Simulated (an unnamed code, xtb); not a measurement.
Breaking the F1–F2 bond in F2 (multiplicity 1 held). Energies count from the point at 1.396 Å.


R- and RO- levels are restricted; in cc, def2 and unpolarised 6-31G sets they are followed outwards from rest. U- levels take the lowest unrestricted solution at each point, which mixes spins at long bonds. Active spaces are followed from rest. Left out are points that failed, MP2 points that dive below the minimum, coupled-cluster points behind a jump of the amplitudes or a sharp parting from full CI or MRCI, small-basis points behind a change of solution, and semi-empirical points at long bonds. Curves can end on different states.

Correlated levels freeze the cores.

The values were computed with the unnamed code; xtb for the GFN methods. Values without a source in brackets are computed. The GFN methods have no spin term and hold the electronic entropy of 300 K.

Energies in kcal/mol.

| R (Å) | GFN2-xTB | U-MP2/cc-pVDZ | U-SCS-MP2/cc-pVDZ | R-CCSDT/cc-pVDZ | SC-NEVPT2 on CASSCF(14,8)/cc-pVDZ | FIC-MRCISD+Q on CASSCF(14,8)/cc-pVDZ |
|---|---|---|---|---|---|---|
| 1.117 | 34.4 | (withheld) | 46.1 | 69.9 | 67.4 | 69.8 |
| 1.257 | 6.1 | (withheld) | -8.0 | 15.8 | 14.0 | 15.8 |
| 1.396 | 0.0 | 0.0 | 0.0 | 0.0 | 0.0 | 0.0 |
| 1.536 | 2.7 | 11.9 | 11.0 | 0.2 | 2.0 | -0.1 |
| 1.676 | 8.8 | 11.6 | 10.1 | 5.9 | 9.0 | 5.1 |
| 1.885 | 20.4 | (withheld) | 6.9 | 15.3 | 19.7 | 13.7 |
| 2.095 | 31.5 | 7.9 | 5.4 | 21.7 | 26.6 | 19.6 |
| 2.444 | 43.8 | 7.3 | 4.6 | 26.1 | 31.4 | 23.8 |
| 2.793 | 48.6 | 7.0 | 4.3 | 26.9 | 32.5 | 24.9 |
| 3.212 | left out | 7.3 | 4.5 | 27.0 | 32.7 | 25.1 |
| 3.770 | 49.6 | 7.4 | 4.6 | 26.8 | 32.7 | 25.2 |
| 4.469 | 49.6 | 7.4 | 4.6 | 26.7 | 32.7 | 25.3 |
| 5.586 | 49.7 | 7.4 | 4.6 | 26.7 | 32.8 | 25.3 |

Task: Complete the blanks.

Result: 
- 1.885, U-MP2/cc-pVDZ: 9.1
- 1.257, U-MP2/cc-pVDZ: -8.4
- 1.117, U-MP2/cc-pVDZ: 44.9

Doubts at one or more of the structures used: a spin-contaminated determinant (U-MP2/cc-pVDZ, U-SCS-MP2/cc-pVDZ); a restricted determinant that unrestricted orbitals would lower (R-CCSDT/cc-pVDZ); other coupled-cluster roots lie near (R-CCSDT/cc-pVDZ).
